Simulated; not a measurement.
fcc Ir was calculated with HSE06 (plane waves, PAW).

The geometries are from r²SCAN and were not relaxed again under HSE06, which leaves forces of up to 0.30 eV/Å in the slab. This unreconstructed slab of the (100) face has 6 atoms, two equal faces of 7.393 Å² each and an energy of -71618.5409 eV. A bulk cell of 2 atoms with the same orientation and in-plane k mesh has -23873.8740 eV. Energies are extrapolated to zero smearing.

Settings: plane-wave cutoff 500 eV, 10×10×1 k mesh (along the axes of the cell as run), Fermi–Dirac smearing 0.1 eV, scalar-relativistic PAW data made under PBE.

Worked out: γ = (E_slab − N E_bulk per atom)/2A = [-71618.5409 − 6 × (-23873.8740/2)]/(2 × 7.393) = 0.2084 eV/Å². With 16.022 J/m² per eV/Å² this is 3.34 J/m², or 1.54 eV per surface cell and face.

Note: exact exchange on metals is sensitive to the k mesh and can open a false gap; the run warned that its exchange threshold was loose for the stress.

The program is a first-principles code.
